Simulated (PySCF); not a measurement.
# CHCl (SMILES [CH]Cl): levels of theory compared

We compute a comparison of 4 runs (U-wB97X/def2-TZVPPD, UCAM-B3LYP/def2-TZVPPD, UM06-2X/def2-TZVPPD, UPBE0/def2-TZVPPD) of CHCl. Input form: a Python script.

The calculation is run with PySCF 2.14.0.

**1. The system as given**

CHCl: 3 atoms, total charge 0, spin state triplet. As SMILES, `[CH]Cl`. Geometry: relaxed at GFN2-xTB.

Bond lengths: C1–Cl2 1.629 Å, C1–H3 1.069 Å. Angles: Cl2–C1–H3 126.4°.

**2. A single-point energy at U-wB97X/def2-TZVPPD (run 1)**

Input file job.py:

```python
from pyscf import gto, dft

mol = gto.M(
    atom='''
C     -0.414587    -0.653675    -0.293134
Cl     2.203458    -0.038456     1.203321
H     -1.788871     0.692131    -0.910187
''',
    max_memory=1860,
    spin=2,
    charge=0,
    verbose=4,
    unit='bohr',
    basis='def2-tzvppd',
)

ks = dft.UKS(mol)
ks.xc = 'wb97x'
ks.grids.level = 5
ks.conv_tol = 1e-10
ks.kernel()
if not ks.converged:
    ks = ks.newton().run(ks.mo_coeff, ks.mo_occ)

e_final = ks.e_tot
print('E = %.10f Eh' % e_final)
```

The run is started by

```bash
$ OMP_NUM_THREADS=1 python job.py
```

Output:

```text
PySCF version 2.14.0

[... 51 lines left out ...]
WARN: HOMO -0.116619082706087 >= LUMO -0.188693908802104
[... 50 lines left out ...]
converged SCF energy = -498.777480737933  <S^2> = 2.0105869  2S+1 = 3.0070497
E = -498.7774807379 Eh
```

Wall time 26 s (1 thread of Arm Neoverse V1, shared host); peak memory 0.52 GiB.

**3. A single-point energy at UCAM-B3LYP/def2-TZVPPD (run 2)**

Input file calc.py:

```python
from pyscf import gto, dft

mol = gto.M(
    atom='''
C       -0.219390      -0.345910      -0.155120
Cl       1.166020      -0.020350       0.636770
H       -0.946630       0.366260      -0.481650
''',
    verbose=4,
    max_memory=1860,
    spin=2,
    charge=0,
    basis='def2-tzvppd',
)

myscf = dft.UKS(mol)
myscf.xc = 'cam-b3lyp'
myscf.conv_tol = 1e-10
myscf.grids.level = 5
myscf.kernel()
if not myscf.converged:
    myscf = myscf.newton().run(myscf.mo_coeff, myscf.mo_occ)

e_final = myscf.e_tot
print(f'total energy: {e_final:.8f} hartree')
```

The run is started by

```bash
$ OMP_NUM_THREADS=1 python calc.py
```

Output:

```text
PySCF version 2.14.0

[... 52 lines left out ...]
WARN: HOMO -0.133981187924594 >= LUMO -0.198754645153972
[... 50 lines left out ...]
converged SCF energy = -498.783258902637  <S^2> = 2.0084911  2S+1 = 3.0056554
total energy: -498.78325890 hartree
```

It took 27 s on 1 thread of Arm Neoverse V1, shared host; peak memory 0.52 GiB.

**4. A single-point energy at UM06-2X/def2-TZVPPD (run 3)**

Input file calc.py:

```python
from pyscf import gto, dft

system = gto.M(
    atom='''
C   -0.219390  -0.345910  -0.155120
Cl   1.166020  -0.020350   0.636770
H   -0.946630   0.366260  -0.481650
''',
    basis='def2-tzvppd',
    max_memory=1860,
    verbose=3,
    spin=2,
)

mf = dft.UKS(system)
mf.xc = 'm06-2x'
mf.grids.level = 5
mf.conv_tol = 1e-10
mf.kernel()
if not mf.converged:
    mf = mf.newton().run(mf.mo_coeff, mf.mo_occ)

energy = mf.e_tot
print('E(%s) = %.9f' % ('M06-2X', energy))
```

The run is started by

```bash
$ OMP_NUM_THREADS=1 python calc.py
```

Output:

```text
WARN: HOMO -0.131141523831094 >= LUMO -0.19590790527058

converged SCF energy = -498.756637116754  <S^2> = 2.0099459  2S+1 = 3.0066233
E(M06-2X) = -498.756637117
```

Run time: 45 s. Hardware: 1 thread of Arm Neoverse V1, shared host; peak memory 0.57 GiB.

**5. A single-point energy at UPBE0/def2-TZVPPD (run 4)**

Input file run.py:

```python
from pyscf import gto, dft

system = gto.M(
    atom='''
C     -0.414587    -0.653675    -0.293134
Cl     2.203458    -0.038456     1.203321
H     -1.788871     0.692131    -0.910187
''',
    unit='bohr',
    max_memory=1860,
    verbose=3,
    spin=2,
    basis='def2-tzvppd',
)

mf = dft.UKS(system)
mf.xc = 'pbe0'
mf.grids.level = 5
mf.conv_tol = 1e-10
mf.kernel()
if not mf.converged:
    mf = mf.newton().run(mf.mo_coeff, mf.mo_occ)

e_final = mf.e_tot
print('E = %.10f Eh' % e_final)
```

The run is started by

```bash
$ OMP_NUM_THREADS=1 python run.py
```

Output:

```text
WARN: HOMO -0.151862601288101 >= LUMO -0.208105708210546

converged SCF energy = -498.595383905141  <S^2> = 2.0088504  2S+1 = 3.0058945
E = -498.5953839051 Eh
```

Run time: 17 s. Hardware: 1 thread of Arm Neoverse V1, shared host; peak memory 0.52 GiB.

**6. Overview of the runs**

```csv
run,level,energy (Eh),dipole moment (D),HOMO energy (eV),LUMO energy (eV),wall time
1,U-wB97X/def2-TZVPPD,-498.777481,0.77,-8.74,-0.53,26 s
2,UCAM-B3LYP/def2-TZVPPD,-498.783259,0.75,-7.74,-1.56,27 s
3,UM06-2X/def2-TZVPPD,-498.756637,0.76,-7.55,-1.63,45 s
4,UPBE0/def2-TZVPPD,-498.595384,0.74,-6.39,-2.44,17 s
```

**7. What came out**

| quantity | value |
| --- | --- |
| run 4: total energy | -498.59538 Eh |
| run 4: dipole moment | 0.74 D |
| run 4: HOMO energy (highest over α and β) | -6.39 eV |
| run 4: LUMO energy (lowest over α and β) | -2.44 eV |
| run 4: ⟨S²⟩ | 2.009 |

The dipole moment (its size) runs from 0.74 D (UPBE0/def2-TZVPPD) to 0.77 D (U-wB97X/def2-TZVPPD). Totals of different functionals can't be ranked against each other. All runs together took 1.9 min, the longest 45 s.
